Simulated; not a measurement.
Input file for the program: R-PBE0/def2-TZVPPD on SiH4 (SMILES [SiH4]) with ghost functions, monomers drawn apart or pushed together. Files ending in .json are basis or fitting sets from the Basis Set Exchange.

Input:
```yaml
crystal:
  periodic: [false, false, false]
  atoms:
    - {symbol: Si, position_ang: [0.19509267, -0.00970973, 0.03556828]}
    - {symbol: H, position_ang: [-0.61411930, -1.17604210, 0.45011041]}
    - {symbol: H, position_ang: [-0.44401611, 1.23783362, 0.51022605]}
    - {symbol: H, position_ang: [0.27286745, 0.02523825, -1.44509722]}
    - {symbol: H, position_ang: [1.56163333, -0.11595340, 0.59032957]}
basis:
  gaussian:
    orbitals: def2-TZVPPD.json
    ghost_atoms:
      - {symbol: Se, position_ang: [-0.15121939, 0.03571419, 4.49448068]}
      - {symbol: H, position_ang: [0.26815486, 1.43769411, 4.35218339]}
      - {symbol: H, position_ang: [-1.54534902, 0.38757989, 4.18794203]}
hamiltonian:
  xc: {name: PBE0}
scf: {lower_state_search: off}
```

The log:

```
Functional definition: PBE0
[...]
these checks for a lower state are left out or cut short: stability, starts, cluster_reference, orbital_swaps, neighbouring_geometries, increment
integrals: 0.12 GiB planned
1077 factors; their error is unknown
mean field: 0.89 GiB planned
mean field evaluation 1: about -7938.8134 eV, gradient 8.9e0 eV
mean field evaluation 2: about -7939.0415 eV, gradient 4.0e0 eV
mean field evaluation 4: about -7939.0887 eV, gradient 8.5e-2 eV
mean field evaluation 8: about -7939.1032 eV, gradient 1.4e-4 eV
mean field -7939.10322461 eV, -291.7566621869 hartree, gradient 3.1e-6 eV, S^2 0.000000; 0 other end points of the search recorded, 0 dependent functions left out
reference -7939.10325236 eV, -291.7566632068 hartree; 9, 9 occupied and 198, 198 virtual orbitals, 1077 factors
Total energy: -7939.10325236 eV, -291.7566632068 hartree
Checks for a lower state left out: stability, starts, cluster_reference, orbital_swaps, neighbouring_geometries, increment
```

The run converged.

Cost: around 1.6 core-seconds (rough).
